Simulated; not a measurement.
Pulling on the Al1–Cl2 bond in AlCl (multiplicity 1 held). Energies count from the point at 2.160 Å.


Unrestricted levels (U-) break spin symmetry where that is lower. Active spaces are followed from rest. Levels need not reach the same state.

Correlated levels freeze the cores.

Codes used: unnamed code (Gaussian orbitals).

```json
[
 {"level": "U-HF/cc-pV(D+d)Z", "energy at R = 8.641 Å (kJ/mol)": "377.0"},
 {"level": "U-MP2/cc-pV(D+d)Z", "energy at R = 8.641 Å (kJ/mol)": "(withheld)"},
 {"level": "U-SCS-MP2/cc-pV(D+d)Z", "energy at R = 8.641 Å (kJ/mol)": "465.3"},
 {"level": "U-CCSD/cc-pV(D+d)Z", "energy at R = 8.641 Å (kJ/mol)": "451.4"},
 {"level": "U-CCSD(T)/cc-pV(D+d)Z", "energy at R = 8.641 Å (kJ/mol)": "459.0"},
 {"level": "CASSCF(10,8)/cc-pV(D+d)Z", "energy at R = 8.641 Å (kJ/mol)": "443.6"},
 {"level": "FIC-NEVPT4(SD) on CASSCF(10,8)/cc-pV(D+d)Z", "energy at R = 8.641 Å (kJ/mol)": "458.1"},
 {"level": "FIC-MRCISD on CASSCF(10,8)/cc-pV(D+d)Z", "energy at R = 8.641 Å (kJ/mol)": "459.2"},
 {"level": "FIC-MRCISD+Q on CASSCF(10,8)/cc-pV(D+d)Z", "energy at R = 8.641 Å (kJ/mol)": "457.5"}
]
```

Task: What belongs in the gaps?

Result: 
- U-MP2/cc-pV(D+d)Z, energy at R = 8.641 Å (kJ/mol): 477.1

Doubts at one or more of the structures used: a spin-contaminated determinant (U-HF/cc-pV(D+d)Z, U-MP2/cc-pV(D+d)Z, U-SCS-MP2/cc-pV(D+d)Z, U-CCSD/cc-pV(D+d)Z, U-CCSD(T)/cc-pV(D+d)Z).

The program is a first-principles code.
